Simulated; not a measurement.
**BH2+ (triplet): inputs that go wrong at distance B1–H2 = 1.572 Å**

2 inputs are run for BH2+ (triplet) as typed; the log has to tell whether the result can be used and what must change.

Computed with an electronic-structure code, Gaussian basis. Level: the settings change from run to run.

12 further runs of the same task are left out: 9 that didn't finish, 3 set aside as unsound or not needed.

## 1. What is computed

The geometry derives from a PBE0/def2-TZVP stationary point (not a proven minimum). One bond is set to the value named and the two fragments are kept rigid.

3 atoms, charge 1, spin multiplicity 3.

Atoms are counted from 1 here; the program's logs count them from 0.

Bond lengths: B1–H3 1.291 Å.

Geometry (Å):

```xyz
3
BH2
B     0.00000   -0.01216   -0.18782
H     0.00000    0.85314    1.12460
H     0.00000   -0.72271    0.88990
```

## 2. Try 1

in.yaml

```yaml
crystal:
  periodic: [false, false, false]
  atoms:
    - {symbol: B, position_ang: [0.000000, -0.012159, -0.187818]}
    - {symbol: H, position_ang: [0.000000, 0.853136, 1.124602]}
    - {symbol: H, position_ang: [0.000000, -0.722715, 0.889904]}
basis:
  gaussian: {orbitals: cc-pVTZ}
total_charge: 1
magnetization: {spin_polarized: true, initial_magnetization: 2}
hamiltonian: {xc: {name: PBE}}
correlation: {method: ccsdt, electrons: outside_noble_gas}
scf: {lower_state_search: off}
nroots: 3
output: {forces: true}
```

Launch:

```console
> dft run in.yaml --threads 1 --pin off --events-out ev --progress --plain --max-ram 2393MiB
```

Log:

```text
Error: YAML parse error: error: line 14 column 1: unknown field `nroots`, expected one of crystal, accuracy, basis, kpoints, hamiltonian, magnetization, projection, total_charge, correlation, batch, efield, external_charges, scf, relax, neb, saddle, md, ramp, phonons, dielectric, real_time, elastic, magnetic_configurations, gw, evaluate, workflow, output, checkpoint, execution
  --> <input>:14:1
   |
12 | correlation: {method: ccsdt, electrons: outside_noble_gas}
13 | scf: {lower_state_search: off}
14 | nroots: 3
   | ^ unknown field `nroots`, expected one of crystal, accuracy, basis, kpoints, hamiltonian, magnetization, projection, total_charge, correlation, batch, efield, external_charges, scf, relax, neb, saddle, md, ramp, phonons, dielectric, real_time, elastic, magnetic_configurations, gw, evaluate, workflow, output, checkpoint, execution
15 | output: {forces: true}
   |
```

Run time: 0.03 s. Hardware: 1 thread of Intel Xeon Platinum 8259CL at 2.50GHz, shared host.

What is wrong: The run was refused. The input holds a key that the program doesn't read here. Cure: remove it or spell it as the reference does.

## 3. Try 2

in.yaml

```yaml
crystal:
  periodic: [false, false, false]
  atoms:
    - {symbol: B, position_ang: [0.000000, -0.012159, -0.187818]}
    - {symbol: H, position_ang: [0.000000, 0.853136, 1.124602]}
    - {symbol: H, position_ang: [0.000000, -0.722715, 0.889904]}
basis:
  gaussian: {orbitals: def2-mTZVP}
total_charge: 1
magnetization: {spin_polarized: false, initial_magnetization: 2}
correlation: {method: sc_nevpt2, electrons: outside_noble_gas, active_space: {window: {electrons: 4, orbitals: 4}, places: [1, 2]}}
scf: {lower_state_search: light}
```

Same command.

Log:

```text
Error: invalid value for `correlation.active_space`: name one of window, places and ras
```

It took 0.03 s on 1 thread of Intel Xeon Platinum 8259CL at 2.50GHz, shared host.

Diagnosis: The run was refused. The active space is defined twice. Fix: keep one definition.

## 4. Summary

```
try                   level    ended                                                     cause    time
  1           CCSDT/cc-pVTZ  refused  the input holds a key that the program doesn't read here  0.03 s
  2  NEVPT2(4,4)/def2-mTZVP  refused                         the active space is defined twice  0.03 s
```

2 refused.
